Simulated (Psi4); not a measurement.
# C2H3O (acetyl radical): UCAM-B3LYP/aug-cc-pVDZ (sweep point 5)

What is the vertical ionisation energy of C2H3O (acetyl radical) at UCAM-B3LYP/aug-cc-pVDZ (sweep point 5)? Input form: a Python script.

Program for the calculation: Psi4 1.11.

4 further runs of the same task are left out: 4 set aside as unsound or not needed.

**1. The structure to begin with**

C2H3O has 6 atoms, charge 0, and is taken as a doublet. As SMILES, `C[C]=O`. Geometry: relaxed at PBE0-D4/def2-TZVP.

Bond lengths: C1–C2 1.497 Å, C2–O3 1.175 Å, C1–H4 1.091 Å, C1–H5 1.094 Å, C1–H6 1.092 Å. Angles: C1–C2–O3 129.3°, C2–C1–H4 108.7°, C2–C1–H5 111.4°, C2–C1–H6 108.4°, H4–C1–H5 110.6°, H4–C1–H6 107.1°, H5–C1–H6 110.5°.

**2. The energy at UCAM-B3LYP/aug-cc-pVDZ (sweep point 5)**

File job.py:

```python
import psi4

psi4.set_memory(1600000000)
psi4.set_num_threads(1)
psi4.set_output_file('psi4.out', False)

mol = psi4.geometry("""
0 2
C     -0.150600     0.360900    -0.246200
C     -0.095300    -0.937800     0.496900
O      0.811800    -1.439800     1.050900
H     -0.929700     0.983800     0.196900
H      0.814100     0.875700    -0.222400
H     -0.450200     0.157100    -1.276100
symmetry c1
""")

psi4.set_options({
    'basis': 'aug-cc-pVDZ',
    'reference': 'uks',
    'puream': True,
    'scf_type': 'pk',
    'dft_radial_points': 75,
    'dft_spherical_points': 302,
    'maxiter': 150,
})

E = psi4.energy('cam-b3lyp', molecule=mol)
print(f'total energy {E:.8f} hartree = {E * 27.211386:.5f} eV')
```

Command:

```sh
$ python job.py
```

psi4.out:

```text
[...]
  Running in c1 symmetry.
[...]
  Nuclear repulsion =   63.255822701475459
[...]
  Multiplicity = 2
[...]
  Nalpha       = 12
  Nbeta        = 11
[...]
    Number of basis functions: 96
[...]
   @UKS iter   1:  -152.94889359387520   -5.35142e-01   6.51278e-03 DIIS/ADIIS
[...]
   @UKS iter   9:  -153.13030668524070   -8.93009e-08   6.06743e-07 DIIS
[...]
   @S^2 Observed:                7.531588149E-01
[...]
    Orbital Energies [Eh]
    ---------------------
    Alpha Occupied:
       1A    -19.271851     2A    -10.362037     3A    -10.294894
       4A     -1.187142     5A     -0.856888     6A     -0.629654
       7A     -0.553411     8A     -0.542834     9A     -0.537772
      10A     -0.465801    11A     -0.465093    12A     -0.265129
    Alpha Virtual:
      13A      0.012046    14A      0.020142    15A      0.037405
      16A      0.038452    17A      0.053541    18A      0.090997
      19A      0.094226    20A      0.107042    21A      0.116660
      22A      0.119132    23A      0.126302    24A      0.175910
      25A      0.182344    26A      0.191298    27A      0.220047
[...]
  @UKS Final Energy:  -153.13030668524070
   => Energetics <=
    Nuclear Repulsion Energy =             63.2558227014754593
    One-Electron Energy =                -332.1623740026664109
    Two-Electron Energy =                 130.6551576690922616
    DFT Exchange-Correlation Energy =     -14.8789130531419911
    Empirical Dispersion Energy =           0.0000000000000000
    VV10 Nonlocal Energy =                  0.0000000000000000
    Total Energy =                       -153.1303066852406971
[...]
 Multipole Moments:
 ------------------------------------------------------------------------------------
     Multipole            Electronic (a.u.)      Nuclear  (a.u.)        Total (a.u.)
 ------------------------------------------------------------------------------------
 L = 1.  Multiply by 2.5417464519 to convert [e a0] to [Debye]
 Dipole X            :          0.8236580           -1.1462802           -0.3226222
 Dipole Y            :         -2.8872872            3.7120173            0.8247301
 Dipole Z            :          1.8670958           -2.4270709           -0.5599751
 Magnitude           :                                                    1.0477771
[...]
```

The script printed:

```text
total energy -153.13030669 hartree = -4166.88788 eV
```

Wall time 11 s (1 thread of AMD EPYC 9R14 (Zen 4), shared host); peak memory 0.83 GiB.

**3. The singlet cation**

File job.py:

```python
import psi4

psi4.set_memory('1600 MB')
psi4.set_num_threads(1)
psi4.set_output_file('psi4.out', False)

molecule = psi4.geometry("""
1 1
C     -0.150600     0.360900    -0.246200
C     -0.095300    -0.937800     0.496900
O      0.811800    -1.439800     1.050900
H     -0.929700     0.983800     0.196900
H      0.814100     0.875700    -0.222400
H     -0.450200     0.157100    -1.276100
symmetry c1
""")

psi4.set_options(dict(basis='aug-cc-pVDZ', puream=True, scf_type='pk', dft_radial_points=75, dft_spherical_points=302))

energy_value, wavefunction = psi4.energy("cam-b3lyp", molecule=molecule, return_wfn=True)
print('E =', round(energy_value, 9))
```

Command:

```sh
$ python job.py
```

psi4.out:

```text
[...]
  Running in c1 symmetry.
[...]
  Nuclear repulsion =   63.255822701475459
[...]
  Multiplicity = 1
[...]
  Nalpha       = 11
  Nbeta        = 11
[...]
    Number of basis functions: 96
[...]
   @RKS iter   1:  -152.65467631034397   -2.40925e-01   6.01867e-03 DIIS/ADIIS
[...]
   @RKS iter   9:  -152.81238500914222   -2.95784e-08   3.37672e-07 DIIS
[...]
    Orbital Energies [Eh]
    ---------------------
    Doubly Occupied:
       1A    -19.641992     2A    -10.742209     3A    -10.575828
       4A     -1.524734     5A     -1.137355     6A     -0.927346
       7A     -0.844289     8A     -0.838555     9A     -0.833588
      10A     -0.743822    11A     -0.738985
[...]
  @RKS Final Energy:  -152.81238500914222
   => Energetics <=
    Nuclear Repulsion Energy =             63.2558227014754593
    One-Electron Energy =                -325.0261422703067637
    Two-Electron Energy =                 123.5871990859848921
    DFT Exchange-Correlation Energy =     -14.6292645262957723
    Empirical Dispersion Energy =           0.0000000000000000
    VV10 Nonlocal Energy =                  0.0000000000000000
    Total Energy =                       -152.8123850091422185
[...]
 Multipole Moments:
 ------------------------------------------------------------------------------------
     Multipole            Electronic (a.u.)      Nuclear  (a.u.)        Total (a.u.)
 ------------------------------------------------------------------------------------
 L = 1.  Multiply by 2.5417464519 to convert [e a0] to [Debye]
 Dipole X            :          0.4876670           -1.1462802           -0.6586132
 Dipole Y            :         -2.9727177            3.7120173            0.7392996
 Dipole Z            :          1.8128461           -2.4270709           -0.6142248
 Magnitude           :                                                    1.1651641
[...]
```

The script printed:

```text
E = -152.812385009
```

It took 7.8 s on 1 thread of AMD EPYC 9R14 (Zen 4), shared host; peak memory 0.82 GiB.

**4. Summary of results**

At UCAM-B3LYP/aug-cc-pVDZ (sweep point 5):

| quantity | value |
| --- | --- |
| doublet C2H3O: total energy | -153.13031 Eh |
| doublet C2H3O: dipole moment | 2.66 D |
| doublet C2H3O: HOMO energy (highest over α and β) | -7.21 eV |
| doublet C2H3O: LUMO energy (lowest over α and β) | -0.70 eV |
| doublet C2H3O: ⟨S²⟩ | 0.753 |
| singlet cation: total energy | -152.81239 Eh |
| singlet cation: HOMO energy | -20.11 eV |
| singlet cation: LUMO energy | -10.06 eV |
| singlet cation: HOMO–LUMO gap | 10.05 eV |
| vertical ionisation energy (to the singlet cation) | 8.651 eV |

**Reading.** Removing an electron at fixed nuclei costs 8.65 eV (835 kJ/mol). 
